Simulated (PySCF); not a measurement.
**BHF2 (SMILES FBF) at 6 levels**

Wanted: a comparison of 6 runs (B3LYP/6-31G*, BP86/cc-pVDZ, BP86/pcseg-1, PBE0/def2-SVP, CAM-B3LYP/cc-pVTZ, wB97X/pcseg-2) of BHF2. The job is set up through a Python script.

Program for the calculation: PySCF 2.14.0.

### Step 1. The structure to begin with

BHF2 has 4 atoms, charge 0, and is taken as a singlet. As SMILES, `FBF`. Geometry: relaxed at PBE0-D4/def2-TZVP.

Bond lengths: F1–B2 1.313 Å, B2–F3 1.313 Å, B2–H4 1.191 Å. Angles: F1–B2–F3 118.1°, F1–B2–H4 121.0°, F3–B2–H4 121.0°.

### Step 2. Energy and gradient at B3LYP/6-31G(d) (spherical functions) (run 1)

The input, calc.py:

```python
from pyscf import gto, dft

molecule = gto.M(
    atom='''
F        1.154300       0.456900      -0.361900
B       -0.001900      -0.031000       0.025200
F       -1.095400       0.528700      -0.438900
H       -0.057000      -0.954600       0.775600
''',
    basis='6-31g*',
    spin=0,
    verbose=3,
    max_memory=1860,
)

myscf = dft.RKS(molecule)
myscf.xc = 'b3lyp'
myscf.grids.level = 5
myscf.conv_tol = 1e-10
myscf.kernel()
if not myscf.converged:
    myscf = myscf.newton().run(myscf.mo_coeff, myscf.mo_occ)

e_final = myscf.e_tot
print('Final energy', e_final)
grad = myscf.nuc_grad_method().kernel()
myscf.analyze()
```

The run is started by

```console
$ OMP_NUM_THREADS=1 python calc.py
```

Log:

```text
converged SCF energy = -225.242163127193
Final energy -225.24216312719287
--------------- RKS gradients ---------------
         x                y                z
0 F    -0.0064731586    -0.0019093622     0.0015003066
1 B     0.0002037446     0.0048167921    -0.0039095957
2 F     0.0062978492    -0.0023465105     0.0019623654
3 H    -0.0000282029    -0.0005613765     0.0004544087
----------------------------------------------
**** MO energy ****
MO #1   energy= -24.7131355856076  occ= 2
MO #2   energy= -24.7130919291817  occ= 2
MO #3   energy= -6.85326593205389  occ= 2
MO #4   energy= -1.23938974348209  occ= 2
MO #5   energy= -1.21074515335718  occ= 2
MO #6   energy= -0.580356728155591 occ= 2
MO #7   energy= -0.530993674214189 occ= 2
MO #8   energy= -0.510653081816837 occ= 2
MO #9   energy= -0.489169454312346 occ= 2
MO #10  energy= -0.434433627912828 occ= 2
MO #11  energy= -0.419060046563916 occ= 2
MO #12  energy= -0.37617112483662  occ= 2
MO #13  energy= 0.00324771361235898 occ= 0
MO #14  energy= 0.135164607674652  occ= 0
MO #15  energy= 0.180407968285593  occ= 0
MO #16  energy= 0.249750306354322  occ= 0
MO #17  energy= 0.386337191219298  occ= 0
MO #18  energy= 0.405680636973502  occ= 0
MO #19  energy= 0.54254803827323   occ= 0
MO #20  energy= 0.559975500070009  occ= 0
MO #21  energy= 0.863205322376384  occ= 0
MO #22  energy= 1.13294625264444   occ= 0
MO #23  energy= 1.14285713189441   occ= 0
MO #24  energy= 1.14348707093582   occ= 0
MO #25  energy= 1.15402963660806   occ= 0
MO #26  energy= 1.29815384976544   occ= 0
MO #27  energy= 1.3150306304288    occ= 0
MO #28  energy= 1.35173026632049   occ= 0
MO #29  energy= 1.3793056826096    occ= 0
MO #30  energy= 1.44372135342942   occ= 0
MO #31  energy= 1.62956731488587   occ= 0
MO #32  energy= 1.67772403719755   occ= 0
MO #33  energy= 1.79228212957056   occ= 0
MO #34  energy= 1.82050479527899   occ= 0
MO #35  energy= 1.83989759836976   occ= 0
MO #36  energy= 1.91577393759629   occ= 0
MO #37  energy= 1.92814376494766   occ= 0
MO #38  energy= 1.977018477432     occ= 0
MO #39  energy= 2.19573703770994   occ= 0
MO #40  energy= 2.28014118635      occ= 0
MO #41  energy= 2.42866585078973   occ= 0
MO #42  energy= 2.82315272779653   occ= 0
MO #43  energy= 3.04319255464705   occ= 0
MO #44  energy= 3.28894901346134   occ= 0
 ** Mulliken atomic charges  **
charge of    0F =     -0.24729
charge of    1B =      0.50143
charge of    2F =     -0.24722
charge of    3H =     -0.00691
Dipole moment(X, Y, Z, Debye): -0.03148, -0.51807,  0.42098
```

It took 13 s on 1 thread of Intel Xeon at 2.50GHz (Skylake/Cascade Lake), shared host; peak memory 0.47 GiB.

### Step 3. Energy and forces at BP86/cc-pVDZ (run 2)

The input, run.py:

```python
# FBF
import pyscf.grad
from pyscf import gto, dft

mol = gto.M(
    atom='''
F      2.181311     0.863416    -0.683892
B     -0.003590    -0.058582     0.047621
F     -2.070006     0.999098    -0.829401
H     -0.107714    -1.803933     1.465672
''',
    max_memory=1860,
    verbose=4,
    basis='cc-pvdz',
    spin=0,
    unit='bohr',
)

myscf = dft.RKS(mol, xc='bp86')
myscf.grids.level = 5
myscf.conv_tol = 1e-10
myscf.kernel()
if not myscf.converged:
    myscf = myscf.newton().run(myscf.mo_coeff, myscf.mo_occ)

e_tot = myscf.e_tot
print('E(%s) = %.9f' % ('BP86', e_tot))
grad = myscf.Gradients().kernel()
myscf.analyze()
```

The run is started by

```console
$ OMP_NUM_THREADS=1 python run.py
```

Log:

```text
PySCF version 2.14.0

[INPUT] num. atoms = 4
[INPUT] num. electrons = 24
[INPUT] charge = 0
[INPUT] spin (= nelec alpha-beta = 2S) = 0
[INPUT] symmetry False subgroup None
[INPUT] Mole.unit = bohr
[INPUT] Symbol           X                Y                Z      unit          X                Y                Z       unit  Magmom
[INPUT]  1 F      1.154300071129   0.456900070744  -0.361900061131 AA    2.181311000000   0.863416000000  -0.683892000000 Bohr   0.0
[INPUT]  2 B     -0.001899746187  -0.031000259370   0.025199947961 AA   -0.003590000000  -0.058582000000   0.047621000000 Bohr   0.0
[INPUT]  3 F     -1.095400001668   0.528699893076  -0.438900107914 AA   -2.070006000000   0.999098000000  -0.829401000000 Bohr   0.0
[INPUT]  4 H     -0.056999794097  -0.954600233627   0.775600221084 AA   -0.107714000000  -1.803933000000   1.465672000000 Bohr   0.0

nuclear repulsion = 61.8885496644335
number of shells = 18
number of NR pGTOs = 85
number of NR cGTOs = 47
basis = cc-pvdz
ecp = {}

[... 68 lines left out ...]
One-electron Energy =                 -435.036677334986052
[... 6 lines left out ...]
MO #2   energy= -24.3237234158334  occ= 2
[... 4 lines left out ...]
MO #7   energy= -0.476817249337635 occ= 2
[... 4 lines left out ...]
MO #12  energy= -0.328711862448794 occ= 2
[... 4 lines left out ...]
MO #17  energy= 0.253511110962025  occ= 0
[... 4 lines left out ...]
MO #22  energy= 0.635566429850677  occ= 0
[... 4 lines left out ...]
MO #27  energy= 1.13387719492888   occ= 0
[... 4 lines left out ...]
MO #32  energy= 1.33710172792673   occ= 0
[... 4 lines left out ...]
MO #37  energy= 2.25507338837249   occ= 0
[... 4 lines left out ...]
MO #42  energy= 3.5980266905355    occ= 0
[... 4 lines left out ...]
MO #47  energy= 3.99557074087146   occ= 0
[... 15 lines left out ...]
pop of  0 F 3dx2-y2       0.00138
pop of  1 B 1s            1.99960
pop of  1 B 2s            0.76894
pop of  1 B 3s            0.01142
pop of  1 B 2px           0.49252
pop of  1 B 2py           0.63371
pop of  1 B 2pz           0.55298
pop of  1 B 3px           0.03428
pop of  1 B 3py           0.01923
pop of  1 B 3pz           0.01325
pop of  1 B 3dxy          0.00472
pop of  1 B 3dyz          0.00089
pop of  1 B 3dz^2         0.00184
pop of  1 B 3dxz          0.00472
pop of  1 B 3dx2-y2       0.00335
pop of  2 F 1s            1.99997
pop of  2 F 2s            1.76966
pop of  2 F 3s            0.00177
pop of  2 F 2px           1.79083
pop of  2 F 2py           1.83306
pop of  2 F 2pz           1.81995
pop of  2 F 3px           0.00083
pop of  2 F 3py           0.00099
pop of  2 F 3pz           0.00079
pop of  2 F 3dxy          0.00155
pop of  2 F 3dyz          0.00033
pop of  2 F 3dz^2         0.00056
pop of  2 F 3dxz          0.00124
pop of  2 F 3dx2-y2       0.00111
pop of  3 H 1s            1.00276
pop of  3 H 2s            0.00785
pop of  3 H 2px           0.00020
pop of  3 H 2py           0.00144
pop of  3 H 2pz           0.00095
 ** Mulliken atomic charges  **
charge of    0F =     -0.22272
charge of    1B =      0.45856
charge of    2F =     -0.22265
charge of    3H =     -0.01320
Dipole moment(X, Y, Z, Debye): -0.02984, -0.49108,  0.39905
```

Run time: 14 s. Hardware: 1 thread of Intel Xeon at 2.50GHz (Skylake/Cascade Lake), shared host; peak memory 0.49 GiB.

Runs 3 to 5 aren't shown in full; the table further down has their settings and results.

### Step 4. Energy and forces at wB97X/pcseg-2 (run 6)

The input, run.py:

```python
# FBF
from pyscf import gto, dft

mol = gto.M(
    atom=[
    ('F', (1.154300, 0.456900, -0.361900)),
    ('B', (-0.001900, -0.031000, 0.025200)),
    ('F', (-1.095400, 0.528700, -0.438900)),
    ('H', (-0.057000, -0.954600, 0.775600)),
],
    charge=0,
    max_memory=1860,
    verbose=4,
    basis='pcseg-2',
)

ks = dft.RKS(mol)
ks.xc = 'wb97x'
ks.conv_tol = 1e-10
ks.grids.level = 5
ks.kernel()
if not ks.converged:
    ks = ks.newton().run(ks.mo_coeff, ks.mo_occ)

etot = ks.e_tot
print('E = %.10f Eh' % etot)
grad = ks.nuc_grad_method().kernel()
dip = ks.dip_moment()
pop, q = ks.mulliken_pop()
```

The run is started by

```console
$ OMP_NUM_THREADS=1 python run.py
```

Log:

```text
PySCF version 2.14.0

[INPUT] num. atoms = 4
[INPUT] num. electrons = 24
[INPUT] charge = 0
[INPUT] spin (= nelec alpha-beta = 2S) = 0
[INPUT] symmetry False subgroup None
[INPUT] Mole.unit = angstrom
[INPUT] Symbol           X                Y                Z      unit          X                Y                Z       unit  Magmom
[INPUT]  1 F      1.154300000000   0.456900000000  -0.361900000000 AA    2.181310865585   0.863415866314  -0.683891884480 Bohr   0.0
[INPUT]  2 B     -0.001900000000  -0.031000000000   0.025200000000 AA   -0.003590479637  -0.058581509862   0.047621098339 Bohr   0.0
[INPUT]  3 F     -1.095400000000   0.528700000000  -0.438900000000 AA   -2.070005996849   0.999098202058  -0.829400796072 Bohr   0.0
[INPUT]  4 H     -0.057000000000  -0.954600000000   0.775600000000 AA   -0.107714389100  -1.803932558510   1.465671582213 Bohr   0.0

nuclear repulsion = 61.8885547887802
number of shells = 15
number of NR pGTOs = 155
number of NR cGTOs = 104
basis = pcseg-2
ecp = {}

[... 52 lines left out ...]
converged SCF energy = -225.295035536348
[... 12 lines left out ...]
Dipole moment(X, Y, Z, Debye): -0.04470, -0.73828,  0.59990
[... 70 lines left out ...]
pop of  2 F 3pz           0.75308
pop of  2 F 4px           0.20924
pop of  2 F 4py           0.25767
pop of  2 F 4pz           0.26691
pop of  2 F 3dxy          0.00030
pop of  2 F 3dyz          0.00008
pop of  2 F 3dz^2         0.00013
pop of  2 F 3dxz          0.00026
pop of  2 F 3dx2-y2       0.00025
pop of  2 F 4dxy          0.00343
pop of  2 F 4dyz          0.00102
pop of  2 F 4dz^2         0.00160
pop of  2 F 4dxz          0.00310
pop of  2 F 4dx2-y2       0.00293
pop of  2 F 4f-3          0.00033
pop of  2 F 4f-2          0.00022
pop of  2 F 4f-1          0.00005
pop of  2 F 4f+0          0.00012
pop of  2 F 4f+1          0.00022
pop of  2 F 4f+2          0.00018
pop of  2 F 4f+3          0.00027
pop of  3 H 1s            0.42646
pop of  3 H 2s            0.48743
pop of  3 H 3s            0.12959
pop of  3 H 2px           0.00014
pop of  3 H 2py           0.00189
pop of  3 H 2pz           0.00127
pop of  3 H 3px           0.00026
pop of  3 H 3py           0.00714
pop of  3 H 3pz           0.00500
pop of  3 H 3dxy          0.00005
pop of  3 H 3dyz          0.00046
pop of  3 H 3dz^2         0.00006
pop of  3 H 3dxz          0.00003
pop of  3 H 3dx2-y2       0.00024
 ** Mulliken atomic charges  **
charge of    0F =     -0.30657
charge of    1B =      0.67307
charge of    2F =     -0.30646
charge of    3H =     -0.06003
```

Run time: 94 s. Hardware: 1 thread of Intel Xeon at 2.50GHz (Skylake/Cascade Lake), shared host; peak memory 1 GiB.

### Step 5. All runs side by side

```tsv
run	level	energy (Eh)	dipole moment (D)	HOMO energy (eV)	LUMO energy (eV)	wall time
1	B3LYP/6-31G* (spherical functions)	-225.242163	0.67	-10.24	0.09	13 s
2	BP86/cc-pVDZ	-225.240238	0.63	-8.94	-1.09	14 s
3	BP86/pcseg-1	-225.195644	0.77	-9.21	-1.26	14 s
4	PBE0/def2-SVP	-224.846353	0.81	-10.72	-0.06	14 s
5	CAM-B3LYP/cc-pVTZ	-225.280450	0.89	-12.39	0.84	59 s
6	wB97X/pcseg-2	-225.295036	0.95	-13.45	1.91	94 s
```

### Step 6. Summary of results

| quantity | value |
| --- | --- |
| run 6: total energy | -225.29504 Eh |
| run 6: dipole moment | 0.95 D |
| run 6: HOMO energy | -13.45 eV |
| run 6: LUMO energy | 1.91 eV |
| run 6: HOMO–LUMO gap | 15.36 eV |
| run 6: largest force on an atom | 0.223 eV/Å |

In words: The dipole moment (its size) runs from 0.63 D (BP86/cc-pVDZ) to 0.95 D (wB97X/pcseg-2). The two ends differ in method and basis. The HOMO–LUMO gap runs from 7.85 eV (BP86/cc-pVDZ) to 15.36 eV (wB97X/pcseg-2). Totals of different functionals can't be ranked against each other. All runs together took 3.4 min, the longest 94 s.
